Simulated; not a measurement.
Results of r²SCAN+SOC (PAW) for cubic perovskite KNbO₃ (cubic high-temperature phase).

Run with plane-wave cutoff 560 eV, 8×8×8 k mesh, Fermi–Dirac smearing 0.01 eV, PAW data made under PBE.

The cell has the measured lattice: a = b = c = 4.020 Å, α = β = γ = 90.00°.

Question: Estimate the band gap and smallest direct gap on the k points sampled that the calculation returns.

Answer: 
* **band gap**: 1.86 eV (indirect)
* **smallest direct gap on the k points sampled**: 2.52 eV

Note: held by symmetry at 0 K, a high-temperature phase can be a saddle point; cell and atoms aren't relaxed at this level (pressure -3.3 GPa).

The computed numbers hold no vibrational or temperature effects.

The result took around 2.5 core-minutes (rough).

The program is a first-principles code.
